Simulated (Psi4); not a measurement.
# C2H2S (ethynethiol) at HF/3-21G

Aim: the vertical ionisation energy of C2H2S (ethynethiol) at HF/3-21G, from 2 runs. 

Program for the calculation: Psi4 1.11.

1 further run of the same task is left out (set aside as unsound or not needed).

## (1) The structure to begin with

C2H2S has 5 atoms, charge 0, and is taken as a singlet. SMILES: `C#CS`. The coordinates come from a PBE0-D4/def2-TZVP relaxation.

Bond lengths: C1–C2 1.204 Å, C2–S3 1.679 Å, C1–H4 1.064 Å, S3–H5 1.346 Å. Angles: C1–C2–S3 175.2°, C2–C1–H4 179.3°, C2–S3–H5 96.7°.

## (2) The energy at HF/3-21G

calc.in

```
memory 1600 MB

molecule system {
  C     -2.26162423    -0.64628633     0.00359048
  C      0.00132281    -0.42273173     0.04932185
  S      3.17266119    -0.37340988     0.15760316
  H     -4.26473392    -0.81900730    -0.04119603
  H      3.44667148     2.12235141    -0.24755412
  units au
  symmetry c1
}

set {
  puream true
  e_convergence 1e-09
  d_convergence 1e-08
  scf_type pk
}

energy_value, wavefunction = energy("hf/3-21G", return_wfn=True)
oeprop(wavefunction, "LOWDIN_CHARGES", "WIBERG_LOWDIN_INDICES", "DIPOLE", title="HF")
```

Started as:

```sh
$ psi4 -i calc.in -o calc.out -n 1
```

calc.out:

```text
[...]
  Running in c1 symmetry.
[...]
  Nuclear repulsion =   78.999381590977592
[...]
  Multiplicity = 1
[...]
  Nalpha       = 15
  Nbeta        = 15
[...]
    Number of basis functions: 35
[...]
   @RHF iter   1:  -471.89707530725434   -5.29989e-01   6.86383e-03 DIIS/ADIIS
[...]
   @RHF iter  12:  -471.94389431890647   -7.95808e-13   3.70121e-09 DIIS
[...]
    Orbital Energies [Eh]
    ---------------------
    Doubly Occupied:
       1A    -91.357904     2A    -11.218440     3A    -11.193740
       4A     -8.955587     5A     -6.630926     6A     -6.628609
       7A     -6.625492     8A     -1.095727     9A     -0.993010
      10A     -0.733066    11A     -0.648242    12A     -0.538194
      13A     -0.488250    14A     -0.406037    15A     -0.352942
[...]
  @RHF Final Energy:  -471.94389431890647
   => Energetics <=
    Nuclear Repulsion Energy =             78.9993815909775918
    One-Electron Energy =                -806.1542202113432722
    Two-Electron Energy =                 255.2109443014592500
    Total Energy =                       -471.9438943189064730
[...]
 Multipole Moments:
 ------------------------------------------------------------------------------------
     Multipole            Electronic (a.u.)      Nuclear  (a.u.)        Total (a.u.)
 ------------------------------------------------------------------------------------
 L = 1.  Multiply by 2.5417464519 to convert [e a0] to [Debye]
 Dipole X            :          1.3723165           -1.6366175           -0.2643011
 Dipole Y            :         -0.5893803            1.0482953            0.4589149
 Dipole Z            :          0.1484020           -0.2344416           -0.0860396
 Magnitude           :                                                    0.5365266
[...]
```

Wall time 3.6 s (1 thread of AMD EPYC 7R43 (Zen 3), shared host); peak memory 0.18 GiB.

## (3) The doublet cation: energy and forces at UHF/3-21G

c2h2s.in

```
memory 1.6 GB

molecule {
  1 2
  C     -1.196800    -0.342000     0.001900
  C      0.000700    -0.223700     0.026100
  S      1.678900    -0.197600     0.083400
  H     -2.256800    -0.433400    -0.021800
  H      1.823900     1.123100    -0.131000
  symmetry c1
  no_reorient
  no_com
}

set globals {
  basis         3-21G
  reference     uhf
  puream        true
  e_convergence 1e-09
  d_convergence 1e-08
  scf_type      pk
  maxiter       100
}

E, wfn = gradient("hf", return_wfn=True)
```

Started as:

```sh
$ psi4 c2h2s.in c2h2s.out -n 1
```

c2h2s.out:

```text
[...]
  Running in c1 symmetry.
[...]
  Nuclear repulsion =   78.999381575899974
[...]
  Multiplicity = 2
[...]
  Nalpha       = 15
  Nbeta        = 14
[...]
    Number of basis functions: 35
[...]
   @UHF iter   1:  -471.56326574879438   -1.96180e-01   7.15958e-03 DIIS/ADIIS
[...]
   @UHF iter  20:  -471.62475463244499   -1.93268e-12   6.00282e-09 DIIS
[...]
   @S^2 Observed:                9.057794160E-01
[...]
    Orbital Energies [Eh]
    ---------------------
    Alpha Occupied:
       1A    -91.694200     2A    -11.487921     3A    -11.483560
       4A     -9.288538     5A     -6.971028     6A     -6.960645
       7A     -6.957602     8A     -1.393500     9A     -1.300826
      10A     -0.992433    11A     -0.925299    12A     -0.822762
      13A     -0.792128    14A     -0.679007    15A     -0.673292
    Alpha Virtual:
      16A     -0.094541    17A     -0.038299    18A     -0.019597
      19A     -0.007226    20A      0.098845    21A      0.235550
      22A      0.405752    23A      0.411135    24A      0.433761
      25A      0.570477    26A      0.695226    27A      0.709436
[...]
  @UHF Final Energy:  -471.62475463244499
   => Energetics <=
    Nuclear Repulsion Energy =             78.9993815758999745
    One-Electron Energy =                -797.3843244813933779
    Two-Electron Energy =                 246.7601882730484135
    Total Energy =                       -471.6247546324449900
  UHF NO Occupations:
  HONO-2 :   13  A 1.9693798
  HONO-1 :   14  A 1.9572678
[...]
 Multipole Moments:
 ------------------------------------------------------------------------------------
     Multipole            Electronic (a.u.)      Nuclear  (a.u.)        Total (a.u.)
 ------------------------------------------------------------------------------------
 L = 1.  Multiply by 2.5417464519 to convert [e a0] to [Debye]
 Dipole X            :        -35.4135429           36.3827081            0.9691652
 Dipole Y            :         11.2635080          -11.0853224            0.1781856
 Dipole Z            :         -2.5653784            2.5503744           -0.0150040
 Magnitude           :                                                    0.9855234
[...]
  -Total Gradient:
     Atom            X                  Y                   Z
    ------   -----------------  -----------------  -----------------
       1        0.027500625853    -0.000853149952     0.001160749030
       2       -0.027567395847     0.005761680903    -0.001981053830
       3        0.010122275650     0.003310985840    -0.000175378462
       4       -0.004537696400     0.000260074046    -0.000212630719
       5       -0.005517809268    -0.008479590836     0.001208313982
[...]
```

Wall time 3.6 s (1 thread of AMD EPYC 7R43 (Zen 3), shared host); peak memory 0.18 GiB.

## (4) Summary of results

At HF/3-21G:

| quantity | value |
| --- | --- |
| singlet C2H2S: total energy | -471.94389 Eh |
| singlet C2H2S: dipole moment | 1.36 D |
| singlet C2H2S: HOMO energy | -9.60 eV |
| singlet C2H2S: LUMO energy | 4.21 eV |
| singlet C2H2S: HOMO–LUMO gap | 13.82 eV |
| doublet cation: total energy | -471.62475 Eh |
| doublet cation: HOMO energy (highest over α and β) | -18.17 eV |
| doublet cation: LUMO energy (lowest over α and β) | -7.84 eV |
| doublet cation: ⟨S²⟩ | 0.906 |
| doublet cation: largest force on an atom | 1.452 eV/Å |
| vertical ionisation energy (to the doublet cation) | 8.684 eV |

Removing an electron at fixed nuclei costs 8.68 eV (200 kcal/mol). −ε(HOMO) before ionisation, 9.60 eV, is 0.92 eV above this ionisation energy. ⟨S²⟩ (doublet cation) is 0.91 where a pure doublet has 0.75: the reference is spin-contaminated.
